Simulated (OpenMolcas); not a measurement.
**One shape, several levels: CH (SMILES [CH])**

Aim: a comparison of 6 runs (U-r2SCAN/6-31G**, UB3LYP/6-31G**, UPBE/6-31G**, USVWN5/6-31G**, ROMP2/6-31G**, ROCCSD(T)/6-31G**) of CH. 

The results are computed with OpenMolcas 26.06.

2 further runs of the same task are left out: 2 set aside as unsound or not needed.

### Step 1. The molecule

CH: 2 atoms, total charge 0, spin state doublet. SMILES: `[CH]`. The C1–H2 distance was set to 1.403 Å, away from the relaxed value.

Bond lengths: C1–H2 1.403 Å.

### Step 2. The energy at U-r2SCAN/6-31G(d,p) (spherical functions) (run 1)

mol.inp

```
&GATEWAY
  BASLIB
  $CurrDir
  COORD
  2
  bohr
  C      0.00000000     0.00000000    -0.53800503
  H      0.00000000     0.00000000     2.11346970
  BASIS
  6-31Gss
  GROUP
  NoSym

&SEWARD
  GRIDINPUT
  Grid=UltraFine
  End of Grid

&SCF
  UHF
  SPIN
  2
  KSDFT
  2
  1.0 MGGA_X_R2SCAN
  1.0 MGGA_C_R2SCAN
  THRESHOLDS
  1e-10 1e-07 1e-07 1e-05
  PRORBITALS
  1 1
```

The basis set 6-31G** is read from a file made from the Basis Set Exchange's data (not shown).

On the command line:

```console
$ export MOLCAS_MEM=1860
$ pymolcas mol.inp > mol.log
```

Log:

```text
--- Start Module: gateway ---
[...]
--- Stop Module: gateway /rc=_RC_ALL_IS_WELL_ ---
--- Start Module: seward ---
[...]
      Basis functions           19
--- Stop Module: seward /rc=_RC_ALL_IS_WELL_ ---
--- Start Module: scf ---
[...]
       Convergence after 103 Iterations
[...]
::    Total KS-DFT energy                             -38.4234939270
[...]
      Total spin, S                                     0.5028712466
[...]
      Total electronic charge=    7.000000
      Total            charge=   -0.000000
[...]
      Dipole Moment (debye):
      Origin of the operator (angstrom)=    0.0000    0.0000   -0.1760
                   X=  3.1787E-09               Y=  2.8824E-10               Z=  7.9650E-01           Total=  7.9650E-01
      Quadrupole Moment (debye*angstrom):
[...]
--- Stop Module: scf /rc=_RC_ALL_IS_WELL_ ---
[...]
```

Wall time 27 s (1 thread of Intel Xeon Platinum 8488C (Sapphire Rapids), shared host); peak memory 0.37 GiB.

### Step 3. The energy at UB3LYP/6-31G(d,p) (spherical functions) (run 2)

mol.inp

```
* CH Kohn-Sham DFT
>>> EXPORT MOLCAS_PRINT=2

&gateway
 baslib = $CurrDir
 coord
 2
 bohr
 C      0.00000000     0.00000000    -0.53800503
 H      0.00000000     0.00000000     2.11346970
 basis = 6-31Gss
 group = NoSym

&seward
 gridinput
 Grid=UltraFine
 End of Grid

&scf
 uhf
 spin = 2
 ksdft = B3LYP
 thresholds = 1e-10 1e-07 1e-07 1e-05
 prorbitals = 1 1
```

The basis set 6-31G** is read from a file made from the Basis Set Exchange's data (not shown).

On the command line:

```console
$ export MOLCAS_MEM=1860
$ pymolcas mol.inp > mol.log
```

Log:

```text
--- Start Module: gateway ---
[...]
--- Stop Module: gateway /rc=_RC_ALL_IS_WELL_ ---
--- Start Module: seward ---
[...]
      Basis functions           19
--- Stop Module: seward /rc=_RC_ALL_IS_WELL_ ---
--- Start Module: scf ---
[...]
       Convergence after  11 Iterations
[...]
::    Total KS-DFT energy                             -38.4572534026
[...]
      Total spin, S                                     0.5015201399
[...]
      Total electronic charge=    7.000000
      Total            charge=   -0.000000
[...]
      Dipole Moment (debye):
      Origin of the operator (angstrom)=    0.0000    0.0000   -0.1760
                   X= -2.9699E-16               Y= -6.3789E-16               Z=  7.9185E-01           Total=  7.9185E-01
      Quadrupole Moment (debye*angstrom):
[...]
--- Stop Module: scf /rc=_RC_ALL_IS_WELL_ ---
[...]
```

Run time: 3.9 s. Hardware: 1 thread of Intel Xeon Platinum 8488C (Sapphire Rapids), shared host; peak memory 0.37 GiB.

### Step 4. The energy at UPBE/6-31G(d,p) (spherical functions) (run 3)

mol.inp

```
* CH Kohn-Sham DFT
>>> EXPORT MOLCAS_PRINT=2
&GATEWAY
BASLIB=$CurrDir
COORD
2
bohr
C      0.00000000     0.00000000    -0.53800503
H      0.00000000     0.00000000     2.11346970
BASIS=6-31Gss
GROUP=NoSym
&SEWARD
GRIDINPUT
Grid=UltraFine
End of Grid
&SCF
UHF
SPIN=2
KSDFT=PBE
THRESHOLDS=1e-10 1e-07 1e-07 1e-05
PRORBITALS=1 1
```

The basis set 6-31G** is read from a file made from the Basis Set Exchange's data (not shown).

On the command line:

```console
$ export MOLCAS_MEM=1860
$ pymolcas mol.inp > mol.log
```

Log:

```text
--- Start Module: gateway ---
[...]
--- Stop Module: gateway /rc=_RC_ALL_IS_WELL_ ---
--- Start Module: seward ---
[...]
      Basis functions           19
--- Stop Module: seward /rc=_RC_ALL_IS_WELL_ ---
--- Start Module: scf ---
[...]
       Convergence after  11 Iterations
[...]
::    Total KS-DFT energy                             -38.3936374062
[...]
      Total spin, S                                     0.5012834897
[...]
      Total electronic charge=    7.000000
      Total            charge=   -0.000000
[...]
      Dipole Moment (debye):
      Origin of the operator (angstrom)=    0.0000    0.0000   -0.1760
                   X=  5.8654E-16               Y= -2.5531E-16               Z=  7.7196E-01           Total=  7.7196E-01
      Quadrupole Moment (debye*angstrom):
[...]
--- Stop Module: scf /rc=_RC_ALL_IS_WELL_ ---
[...]
```

Wall time 3.6 s (1 thread of Intel Xeon Platinum 8488C (Sapphire Rapids), shared host); peak memory 0.37 GiB.

Runs 4 to 5 aren't shown in full; the table further down has their settings and results.

### Step 5. A single-point energy at ROCCSD(T)/6-31G(d,p) (spherical functions) (run 6)

mol.input

```
&GATEWAY
 BasLib=$CurrDir
 Coord
 2
 bohr
 C      0.00000000     0.00000000    -0.53800503
 H      0.00000000     0.00000000     2.11346970
 Basis=6-31Gss
 Group=NoSym

&SEWARD

&SCF
 UHF
 Spin=2
 Thresholds=1e-10 1e-07 1e-07 1e-05
 PrOrbitals=1 1

&RASSCF
 FileOrb=$Project.UnaOrb
 Spin=2
 Nactel=1 0 0
 Inactive=3
 Ras2=1
 OutOrbitals=Canonical
 OrbListing=Nothing

&MOTRA
 JobIph
 Frozen=1

&CCSDT
 CCT
 Triples=3
 Iterations=80
 Accuracy=1e-08
 Extrapolation=5 4
```

The basis set 6-31G** is read from a file made from the Basis Set Exchange's data (not shown).

On the command line:

```console
$ export MOLCAS_MEM=1860
$ pymolcas mol.input > mol.log
```

Log:

```text
--- Start Module: gateway ---
[...]
--- Stop Module: gateway /rc=_RC_ALL_IS_WELL_ ---
[...]
      Basis functions           19
[...]
       Convergence after  13 Iterations
[...]
::    Total SCF energy                                -38.2372378961
[...]
      Total spin, S                                     0.5076442097
[...]
      Number of active orbitals                  1
[...]
      Spin quantum number                      0.5
[...]
      Active orbitals                            1
[...]
      Number of CSFs                             1
[...]
      Number of root(s) required                 1
[...]
      Convergence after  7 iterations
[...]
      printout of CI-coefficients larger than  0.05 for root  1
      energy=     -38.233220
      conf/sym  1     Coeff  Weight
             1  u   1.00000 1.00000
      Natural orbitals and occupation numbers for root  1
      sym 1:   1.000000
      ************************************************************************************************************************
      *                                                    Final results                                                     *
[...]
::    RASSCF root number  1 Total energy:    -38.23321959
[...]
      Total electronic charge=    7.000000
      Total            charge=   -0.000000
[...]
      Dipole Moment (debye):
      Origin of the operator (angstrom)=    0.0000    0.0000   -0.1760
                   X=  8.6438E-15               Y=  5.4539E-15               Z=  9.0406E-01           Total=  9.0406E-01
      Quadrupole Moment (debye*angstrom):
[...]
--- Start Module: motra ---
[...]
--- Start Module: ccsdt ---
[...]
      Convergence after                    16  Iterations
      Total energy (diff) :     -38.34567576      -0.00000000
[...]
 METHOD                       : CCSD+T(CCSD)+<T3(1)WT1>+<T3(1)UT2> = CCSD(T)
[...]
       CCSD     =       -38.3456757552580
[...]
```

Wall time 2.9 s (1 thread of Intel Xeon Platinum 8488C (Sapphire Rapids), shared host); peak memory 0.37 GiB.

### Step 6. Overview of the runs

| run | level | integration grid | frozen core orbitals | energy (Eh) | dipole moment (D) | HOMO energy (eV) | LUMO energy (eV) | wall time |
| --- | --- | --- | --- | --- | --- | --- | --- | --- |
| 1 | U-r2SCAN/6-31G** (spherical functions) | UltraFine | – | -38.423494 | 0.80 | -6.18 | -4.64 | 27 s |
| 2 | UB3LYP/6-31G** (spherical functions) | UltraFine | – | -38.457253 | 0.79 | -6.91 | -3.77 | 3.9 s |
| 3 | UPBE/6-31G** (spherical functions) | UltraFine | – | -38.393637 | 0.77 | -5.57 | -5.02 | 3.6 s |
| 4 | USVWN5/6-31G** (spherical functions) | UltraFine | – | -38.053916 | 0.85 | -5.46 | -5.37 | 2.8 s |
| 5 | ROMP2/6-31G** (spherical functions) | – | 1 | -38.321338 | – | – | – | 2.6 s |
| 6 | ROCCSD(T)/6-31G** (spherical functions) | – | 1 | -38.347981 | – | – | – | 2.9 s |

### Step 7. Summary of results

```
             quantity         value
  run 6: total energy  -38.34798 Eh
run 6: (T) correction     -2.30 mEh
```

Over runs 1, 2, 3, 4 the dipole moment (its size) runs from 0.77 D (UPBE/6-31G**) to 0.85 D (USVWN5/6-31G**). Totals of different functionals can't be ranked against each other. All runs together took 43 s, the longest 27 s.
